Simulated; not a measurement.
in.yaml

```yaml
crystal:
  periodic: [false, false, false]
  atoms:
    - {symbol: Ge, position_ang: [-0.060841, -0.000045, 1.221717]}
    - {symbol: As, position_ang: [0.066843, 0.000240, -1.195312]}
    - {symbol: H, position_ang: [0.677902, 1.250767, 1.760825]}
    - {symbol: H, position_ang: [0.674814, -1.253239, 1.759897]}
    - {symbol: H, position_ang: [-0.961710, -1.108698, -1.358010]}
    - {symbol: H, position_ang: [-0.974884, 1.096560, -1.359962]}
basis:
  gaussian: {orbitals: cc-pVDZ}
magnetization: {spin_polarized: false, initial_magnetization: 3}
correlation: {method: sc_nevpt2, electrons: outside_noble_gas, active_space: {window: {electrons: 5, orbitals: 5}, places: [1, 2]}}
```

```sh
$ dft run in.yaml --threads 1 --pin off --events-out ev --progress --plain --max-ram 2393MiB
```

Q: One thing in this input was set wrong on purpose, beside settings that are merely unusual. What is the gravest fault, and what does the program do?

A: Two definitions of the active space. How the run ends: refused.
```
Error: invalid value for `correlation.active_space`: name one of window, places and ras
```

The run behind this (6 atoms in its input) lasted 0.03 s of wall time on one thread of Intel Xeon at 2.5 GHz. The host was shared with other jobs. The program was a development build.
